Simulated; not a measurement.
Program: an electronic-structure code.

input.yaml

```yaml
crystal:
  periodic: [false, false, false]
  atoms:
    - { symbol: C, position_ang: [-0.531894, 0.915863, -0.043906] }
    - { symbol: C, position_ang: [0.059762, -0.291551, 0.014736] }
    - { symbol: C, position_ang: [0.326237, -1.582632, 0.085722] }
    - { symbol: F, position_ang: [1.717338, -1.963455, 0.083635] }
    - { symbol: H, position_ang: [-0.802972, 1.408411, -0.996055] }
    - { symbol: H, position_ang: [-0.76847, 1.513376, 0.855857] }
total_charge: -1
basis:
  gaussian: { orbitals: "6-31G*" }
hamiltonian:
  xc: pbe
  dispersion: d4
neb:
  order_check: false
  images: 3
  f_tol: 0.05
  max_iterations: 8
  climbing: false
  final_atoms:
    - { symbol: C, position_ang: [-0.56604704, 0.89479003, -0.04160715] }
    - { symbol: C, position_ang: [0.23194751, -0.18759677, 0.00847332] }
    - { symbol: C, position_ang: [1.25434857, -1.02241008, 0.04096783] }
    - { symbol: F, position_ang: [0.9437471, -2.42874687, 0.11884976] }
    - { symbol: H, position_ang: [-0.94614852, 1.31880292, -0.98917086] }
    - { symbol: H, position_ang: [-0.91784662, 1.42517278, 0.8624761] }
  initial_path:
    images:
      - { positions_ang: [[-0.531894, 0.915863, -0.043906], [0.059762, -0.291551, 0.014736], [0.326237, -1.582632, 0.085722], [1.717338, -1.963455, 0.083635], [-0.802972, 1.408411, -0.996055], [-0.76847, 1.513376, 0.855857]] }
      - { positions_ang: [[-0.52205146, 0.90243104, -0.05193197], [0.1667533, -0.22232871, -0.15414976], [0.4768598, -1.47697645, -0.1519228], [1.51847508, -2.01341956, 0.37518703], [-1.00847022, 1.3490829, -0.89365137], [-0.63156551, 1.46122278, 0.87645787]] }
      - { positions_ang: [[-0.51220892, 0.88899907, -0.05995794], [0.2737446, -0.15310642, -0.32303553], [0.62748261, -1.3713209, -0.3895676], [1.31961216, -2.06338411, 0.66673905], [-1.21396843, 1.2897548, -0.79124774], [-0.49466101, 1.40906956, 0.89705875]] }
      - { positions_ang: [[-0.53912798, 0.89189455, -0.05078254], [0.25284606, -0.1703516, -0.15728111], [0.94091559, -1.19686549, -0.17429988], [1.13167963, -2.24606549, 0.39279441], [-1.08005847, 1.30427886, -0.8902093], [-0.70625382, 1.41712117, 0.87976742]] }
      - { positions_ang: [[-0.56604704, 0.89479003, -0.04160715], [0.23194751, -0.18759677, 0.00847332], [1.25434857, -1.02241008, 0.04096783], [0.9437471, -2.42874687, 0.11884976], [-0.94614852, 1.31880292, -0.98917086], [-0.91784662, 1.42517278, 0.8624761]] }
  n_images: 5
```

Command:

```bash
$ dft run input.yaml --threads 1 --pin off --max-ram 2048MiB --backend cpu --events-out ev --progress --plain --runs-dir out
```

Problem. What does the program answer?

Solution. The program refused the input.

```
Error: YAML parse error: error: line 36 column 3: unknown field `n_images`, expected one of images, spring, climbing, order_check, relax_end_points, f_tol, exx_force_gate, max_iterations, max_displacement, density_extrapolation, optimiser, initial_path, freeze_fraction, magnetization_jump, magnetization_bend, levels_near_fermi, parallel_images, constraints, final_atoms
  --> <input>:36:3
   |
34 |       - { positions_ang: [[-0.53912798, 0.89189455, -0.05078254], […
35 |       - { positions_ang: [[-0.56604704, 0.89479003, -0.04160715], […
36 |   n_images: 5
   |   ^ unknown field `n_images`, expected one of images, spring, climbing, order_check, relax_end_points, f_tol, exx_force_gate, max_iterations, max_displacement, density_extrapolation, optimiser, initial_path, freeze_fraction, magnetization_jump, magnetization_bend, levels_near_fermi, parallel_images, constraints, final_atoms
```

Time and hardware: the PBE-D4/6-31G* path search behind this (6 atoms in its input) lasted 0.02 s of wall time on one thread of Arm Neoverse V2. The host was shared with other jobs. The program was a development build.
